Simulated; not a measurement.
The input, for the program:

```yaml
crystal:
  periodic: [false, false, false]
  atoms:
    - {symbol: N, position_ang: [0.000000, 0.000000, 0.000000]}
    - {symbol: N, position_ang: [0.000000, 0.000000, 0.854000]}
basis:
  gaussian: {orbitals: def2-mTZVP}
magnetization: {spin_polarized: false}
correlation: {method: ccsd_t, frozen_orbitals: {"N": 0}}
scf: {lower_state_search: full}
```

```sh
$ dft run in.yaml --threads 1 --pin off --events-out ev --progress --plain --max-ram 2393MiB
```

(1) How does this run end?

Answers

(1) Converged. The settings were drawn as a stress test.
```
308 factors; integrals over basis functions are off by at most 2.0e-4 eV
mean field evaluation 1: about -2957.0603 eV, gradient 2.1e1 eV
mean field evaluation 2: about -2957.0849 eV, gradient 2.1e1 eV
mean field evaluation 4: about -2957.7830 eV, gradient 9.7e-1 eV
mean field evaluation 8: about -2957.7851 eV, gradient 4.3e-4 eV
mean field evaluation 16: about -2957.7851 eV, gradient 3.1e-6 eV
mean field -2957.78514744 eV, -108.6965993098 hartree, gradient 3.1e-6 eV, S^2 0.000000; 0 other end points of the search recorded, 0 dependent functions left out
reference -2957.78514744 eV, -108.6965993098 hartree; 7, 7 occupied and 31, 31 virtual orbitals, 308 factors
second order -8.20610980 eV of doubles, -0.00000000 eV of singles
cycle   1  -8.35304286 eV  change   -1.5e-1 eV  update   4.3e-2
cycle   2  -8.52568973 eV  change   -1.7e-1 eV  update   1.2e-2
cycle   3  -8.54148735 eV  change   -1.6e-2 eV  update   4.1e-3
cycle   4  -8.54151986 eV  change   -3.3e-5 eV  update   9.1e-4
cycle   5  -8.54176757 eV  change   -2.5e-4 eV  update   1.7e-4
cycle   6  -8.54174784 eV  change    2.0e-5 eV  update   2.9e-5
cycle   7  -8.54174992 eV  change   -2.1e-6 eV  update   5.6e-6
perturbative correction -0.22847574 eV, -0.0083963287 hartree
Total energy: -2966.55537310 eV, -109.0188991581 hartree
```

The CCSD(T)/def2-mTZVP run behind this (2 atoms in its input) took 0.3 s of wall time on one thread of Arm Neoverse V1. The host was shared with other jobs. The program was a development build.
